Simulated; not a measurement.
**Structure relaxation of Re₂C**

Level of theory: DFT PBE, scalar-relativistic, plane waves, PAW. Cutoff 420 eV, Γ-centred k mesh, Gaussian smearing, no spin polarisation in the final step.

The start puts Re₂C on the tetragonal zirconia structure type (P4_2/nmc, No. 137), with C in place of Zr, Re in place of O, at a guessed volume.

```
Re C
1.0
     3.68551    0.00000    0.00000
     0.00000    3.68551    0.00000
     0.00000    0.00000    5.30571
Re C
4 2
Direct
  0.00000 0.50000 0.20300
  0.00000 0.50000 0.70300
  0.50000 0.00000 0.29700
  0.50000 0.00000 0.79700
  0.00000 0.00000 0.00000
  0.50000 0.50000 0.50000
```

Cell and atoms relax at zero pressure; the relaxation can't lower the symmetry of the start. After a coarse first stage the cell is made exact in the group found at 0.06 Å.

The zero of energy is the elements' standard structures at the same level; no fitted shifts are applied.

(1) Which crystal results?

(2) What are its volume, energy, density and gap?

## Answers

(1) It keeps P4_2/nmc (No. 137). Conventional cell: a = 3.737 Å, c = 5.469 Å. Around Re lie 2 C at 2.00 Å; around C lie 4 Re at 2.00 Å.

```
Re C
1.0
     3.73707    0.00000    0.00000
     0.00000    3.73707    0.00000
     0.00000    0.00000    5.46866
Re C
4 2
Direct
  0.00000 0.50000 0.12982
  0.00000 0.50000 0.62982
  0.50000 0.00000 0.37018
  0.50000 0.00000 0.87018
  0.00000 0.00000 0.00000
  0.50000 0.50000 0.50000
```

(2) The volume per atom is 12.73 Å³ and the density is 16.72 g/cm³. The energy over the elements is 0.80 eV/atom and the gap on the 10×10×8 mesh is 0 eV (a metal).

The final run used a 10×10×8 mesh on its 6-atom cell and 0.10 eV smearing. For metals, differences of a few meV/atom aren't resolved. Spin–orbit coupling is left out. A structure relaxed within its symmetry needn't be a true minimum. The steps took about 4 core-minutes in all.